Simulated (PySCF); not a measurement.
Several orderings of computed values.

All species are isolated and taken at one optimised geometry, non-relativistic unless stated; the electronic structure was computed with PySCF and density fitting.

Dipoles, sizes and rotational constants follow the conformer. The torsions of the flexible species, by atom-mapped SMILES:
- `[CH2:1]=[C:2]([Br:3])/[C:4]([CH3:5])=[CH:6]/[CH2:7][F:8]`: C1–C2–C4–C5 -1°, C4–C6–C7–F8 -177°
- `[CH2:1]=[CH:2][c:3]1[cH:4][cH:5][cH:6][s:7]1`: C1–C2–C3–C4 0°
- `[SH:1][c:2]1[cH:3][cH:4][cH:5][cH:6][cH:7]1`: H–S1–C2–C3 180°
- `[CH2:1]=[CH:2][c:3]1[cH:4][cH:5][s:6][cH:7]1`: C1–C2–C3–C4 0°
- `[CH3:1][P+:2]([CH3:3])([CH3:4])[Al-:5]([Cl:6])([Cl:7])[Cl:8]`: C1–P2–Al5–Cl6 -61°

The conformers of `CC1=CC[P@](P)(=[Se])C1` aren't listed.

Task: Rank by static isotropic polarisability, lowest first (CAM-B3LYP/def2-SVPD at PBE0-D3(BJ)/def2-SVP geometries).
A. `C=C(Br)/C(C)=C/CF`
B. `C[Si](F)(F)N=C=O`
C. `[SiH4]`
D. `[H][Ga]([H])[N]=C=O`
E. `[H][Ge]([H])([H])[NH]C(C)C`
F. `C=Cc1cccs1`
G. `C1=C(C[P@](C1)(=[Se])P)C`
H. `N#CC1=CC=CC1`

Result: C (31.7 au), D (50.2 au), B (55.5 au), H (73.7 au), E (77.3 au), F (92.2 au), A (98.7 au), G (141.4 au).

Task: Give the two extremes of that set as polarisability volumes in Å³.

Result: `[SiH4]`: 4.70 Å³; `CC1=CC[P@](P)(=[Se])C1`: 20.95 Å³.

Task: Rank by vertical ionisation energy, lowest first (ΔSCF CAM-B3LYP/def2-SVPD at PBE0-D3(BJ)/def2-SVP geometries).
A. `C[Si](F)(F)N=C=O`
B. `N#CC1=CC=CC1`
C. `c1ccccc1S`
D. `C[SiH2]Cl`

Result: C (8.34 eV), B (9.07 eV), D (11.20 eV), A (11.81 eV).

Task: Rank by electronic spatial extent ⟨r²⟩ about the centre of nuclear charge, lowest first (CAM-B3LYP/def2-SVPD at PBE0-D3(BJ)/def2-SVP geometries).
A. `C=C(Br)/C(C)=C/CF`
B. `N#CC1=CC=CC1`
C. `[C]=C=C=C=C=C=C=C=[C]` [singlet]
D. `C=Cc1cscc1`
E. `C=CC1=CC=CS1`
F. `[H][Ga]([H])[N]=C=O`
G. `SC1=CC=CC=C1`
H. `C[SiH2]Cl`

Result: H (409 bohr²), F (617 bohr²), B (732 bohr²), E (896 bohr²), G (925 bohr²), D (953 bohr²), A (1841 bohr²), C (2272 bohr²).

Task: Rank by HOMO–LUMO gap, lowest first (CAM-B3LYP/def2-SVPD at PBE0-D3(BJ)/def2-SVP geometries).
A. `CC1=CC[P@](P)(=[Se])C1`
B. `[N](=C=O)[GaH2]`
C. `C=C(Br)/C(C)=C/CF`
D. `Sc1ccccc1`
E. `[SiH4]`
F. `C(=C=C=[C])=C=C=C=C=[C]` [singlet]

Result: F (4.60 eV), A (7.44 eV), C (7.90 eV), D (8.17 eV), B (8.43 eV), E (12.36 eV).

Task: Rank by HOMO energy, lowest first (CAM-B3LYP/def2-SVPD at PBE0-D3(BJ)/def2-SVP geometries).
A. `C=Cc1cccs1`
B. `C[SiH2]Cl`
C. `C=C(Br)/C(C)=C/CF`
D. `[C]=C=C=C=C=C=C=C=[C]` [singlet]
E. `Sc1ccccc1`

Result: B (-10.15 eV), D (-9.02 eV), C (-8.20 eV), E (-7.59 eV), A (-7.49 eV).

Task: By how much do the two ends of that ranking differ?

Result: By 2.66 eV, between `C=Cc1cccs1` and `C[SiH2]Cl`.

Task: Rank by smallest rotational constant, lowest first (PBE0-D3(BJ)/def2-SVP).
A. `C=Cc1cccs1`
B. `C[P+](C)(C)[Al-]([Cl])([Cl])[Cl]`
C. `C=C(Br)/C(C)=C/CF`
D. `Sc1ccccc1`

Result: C (0.551 GHz), B (0.637 GHz), D (1.231 GHz), A (1.306 GHz).

Task: By how much do the two ends of that ranking differ?

Result: By 0.755 GHz, between `C=Cc1cccs1` and `C=C(Br)/C(C)=C/CF`.

Wall-clock times: TDDFT CAM-B3LYP/def2-SVPD (12 runs, 5 to 18 atoms), 2 s to 7.7 min each; PBE0-D3(BJ)/def2-SVP geometry optimisation (4 runs, 13 to 17 atoms), 25 s to 3.4 min each. They ran on one thread of various Arm Neoverse and Intel Xeon processors (where recorded). This isn't a like-for-like benchmark. Some hosts were shared with other jobs.
